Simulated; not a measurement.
Input file:

```yaml
crystal:
  periodic: [false, false, false]
  atoms:
    - { symbol: B, position_ang: [0.0, 0.0, 0.0] }
    - { symbol: C, position_ang: [1.0599, 0.0, 1.4549] }
    - { symbol: H, position_ang: [0.0603, -0.3092, 1.8254] }
    - { symbol: H, position_ang: [1.8275, -0.7111, 1.8254] }
    - { symbol: H, position_ang: [1.2919, 1.0203, 1.8254] }
    - { symbol: H, position_ang: [1.3894, 0.0, -0.0408] }
    - { symbol: H, position_ang: [-1.0305, 0.0, -0.595] }
basis:
  gaussian: { orbitals: "6-31G*" }
hamiltonian:
  xc: pbe0
relax:
  f_tol: 0.15
  max_steps: 25
  restrain:
    - { distance: [1, 5], at: 2.31, k: 30.0 }
    - { distance: [0, 1], at: 1.6, k: 30.0 }
    - { distance: [0, 5], at: 1.19, k: 30.0 }
output:
  orbitals: {}
```

Run as:

```bash
$ dft run input.yaml --threads 1 --pin off --max-ram 2048MiB --backend cpu --events-out ev --progress --plain --runs-dir out
```

Hardware: 1 thread of Arm Neoverse V1, on a shared host.

Q: Roughly how long does this run take, and how much memory?

A: 7.4 s, with a peak of 0.097 GiB, for 7 ionic steps.
